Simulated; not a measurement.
The input, for the program:

```yaml
crystal:
  periodic: [false, false, false]
  atoms:
    - {symbol: B, position_ang: [0.000000, 0.000000, 1.631546]}
    - {symbol: N, position_ang: [0.000000, 0.000000, -0.319454]}
    - {symbol: H, position_ang: [0.000000, 0.000000, -1.312093]}
basis:
  gaussian: {orbitals: 6-31G}
magnetization: {spin_polarized: true, initial_magnetization: 1}
hamiltonian: {xc: {name: PBE-QIDH}}
correlation: {electrons: outside_noble_gas}
```

```sh
$ dft run in.yaml --threads 1 --pin off --events-out ev --progress --plain --max-ram 2393MiB
```

The program prints:

```
290 factors; integrals over basis functions are off by at most 3.2e-4 eV
mean field evaluation 1: about -2166.5994 eV, gradient 2.0e1 eV
mean field evaluation 2: about -2166.5993 eV, gradient 2.0e1 eV
mean field evaluation 4: about -2168.9471 eV, gradient 1.5e0 eV
mean field evaluation 8: about -2168.9879 eV, gradient 2.0e-1 eV
mean field evaluation 16: about -2168.9932 eV, gradient 7.1e-4 eV
mean field evaluation 32: about -2168.8041 eV, gradient 1.4e0 eV
mean field -2168.99322546 eV, -79.7090308394 hartree, gradient 1.5e-6 eV, S^2 0.815898; 6 other end points of the search recorded, 0 dependent functions left out
2 core orbitals not correlated: weight in the atoms' cores, before any rotation towards them, 1.000 or more for the frozen orbitals, at most 0.000 for the correlated occupied ones
reference -2168.99323218 eV, -79.7090310863 hartree; 5, 4 occupied and 13, 14 virtual orbitals, 290 factors
second order -4.35953796 eV of doubles, -0.00000000 eV of singles
Total energy: -2170.44641150 eV, -79.7624344413 hartree
```

Ran on 1 thread of Arm Neoverse V2, shared host: 0.78 s wall, 0.15 GiB peak host memory.
